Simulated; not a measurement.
Ideal-gas functions of BF2H (`FBF`) at 400 K and 1 bar, from a frequency run at PBE0-D4/def2-TZVP.

Molar mass 49.82 g/mol, point group C2v (symmetry number 2), electronic degeneracy 1, moments of inertia 6.755, 48.18, 54.936 u Å². Harmonic wavenumbers (cm⁻¹, unscaled): 539, 925, 1088, 1187, 1445, 2691.

Use S(trans) = R[1.5 ln M + 2.5 ln T − 1.1517]; rotational temperatures θ = 24.2544 K / I; S(rot) = R[ln(√π/σ · √(T³/θAθBθC)) + 1.5]; for each mode x = 1.438777 ν̃/T, S = R[x/(eˣ − 1) − ln(1 − e⁻ˣ)] and H = RT x/(eˣ − 1); 1 cm⁻¹ = 0.0119627 kJ/mol; R = 8.31446 J/(mol·K).

Question: By hand: the entropy, in J/(mol·K).

Answer: Translation 163.7. Rotation: θ = 3.5906, 0.5034, 0.4415 K, giving 87.1. Vibration, mode by mode: 4.00, 1.33, 0.83, 0.62, 0.29, 0.01, in all 7.1. Electronic 0.0. Sum 257.9 J/(mol·K).

Question: By hand: H − E and G − E in kJ/mol, counted from the electronic energy.

Answer: Zero-point energy ½ × 7875 × 0.0119627 = 47.1; thermal vibration 2.1; translation, rotation and pV give 4 RT = 13.3. H − E = 62.5 kJ/mol, and G − E = 62.5 − 400 × 257.9/1000 = -40.7 kJ/mol.

Vibration gives 3 % of the entropy.

Wall-clock times of runs on this molecule (4 atoms): PBE0-D4/def2-TZVP relaxation, 5.5 s; PBE0-D4/def2-TZVP vibrational analysis, 14 s. They ran on 2 threads (processor not recorded). The program was a development build.
